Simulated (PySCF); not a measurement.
IAO charges from PBE0/pcSseg-1 densities (PySCF) at GFN2-xTB geometries, gas phase, one conformer each. Species are given as SMILES. The IAO scheme projects the occupied orbitals on a minimal set of polarised atomic orbitals and counts the electrons in each atom's part of it.

Task: For each of these, name the hydrogen and the heavy atom of highest charge and the atom of lowest charge, and give the mean charge of the hydrogens: `[O:1]=[c:2]1[cH:3][cH:4][o:5][cH:6][cH:7]1`; `[CH2:1]=[CH:2][CH2:3][CH:4]1[CH2:5][S:6][CH2:7]1`; `[CH3:1][C@@H:2]1[SiH2:3][CH2:4][C@@H:5]1[C:6]([F:7])=[C:8]([F:9])[F:10]`; `[CH3:1][O:2][CH2:3][P@H+:4]([CH3:5])[CH:6]1[CH2:7][CH2:8]1`; `[CH:1]#[C:2][SiH2:3][SiH:4]([SiH3:5])[SiH3:6]`; `[O:1]=[CH:2][c:3]1[cH:4][cH:5][cH:6][o:7]1`.

Result: 
```
                          SMILES                      H of highest charge  its q (e)  heavy atom of highest charge  its q (e)                  atom of lowest charge  its q (e)  mean q of all H (e)
                      O=c1ccocc1  H on C3 or H on C7 (hydrogen on carbon)     +0.182     C2 (ring carbonyl carbon)     +0.343                   O1 (carbonyl oxygen)     -0.462               +0.180
                      C=CCC1CSC1              H on C1, H on C7 or H on C5     +0.152           S6 (sulfide sulfur)     +0.032  C5 or C7 (sp3 carbon bound to sulfur)     -0.331               +0.144
C[C@@H]1[SiH2]C[C@@H]1C(F)=C(F)F               H on C5 (methine hydrogen)     +0.156            Si3 (SiH2 silicon)     +0.725       C4 (sp3 carbon bound to silicon)     -0.539               +0.088
               COC[P@H+](C)C1CC1                H on C5 (methyl hydrogen)     +0.210   P4 (phosphonium phosphorus)     +1.096    C5 (sp3 carbon bound to phosphorus)     -0.639               +0.166
    C#C[SiH2][SiH]([SiH3])[SiH3]                H on C1 (alkyne hydrogen)     +0.203            Si3 (SiH2 silicon)     +0.507                     C2 (alkyne carbon)     -0.321               -0.061
                      O=Cc1ccco1              H on C4 (aromatic hydrogen)     +0.186          C2 (aldehyde carbon)     +0.232                   O1 (aldehyde oxygen)     -0.404               +0.162
```

'Or' marks atoms within 0.002 e of each other.

Run times: 6 timed runs behind this (PBE0/pcSseg-1 NMR shielding; inputs of 11 to 22 atoms) took 11 to 62 s of wall time each (median 30 s), on one thread of various Arm Neoverse and Intel Xeon processors (where recorded). Some hosts were shared, so the times are rough.
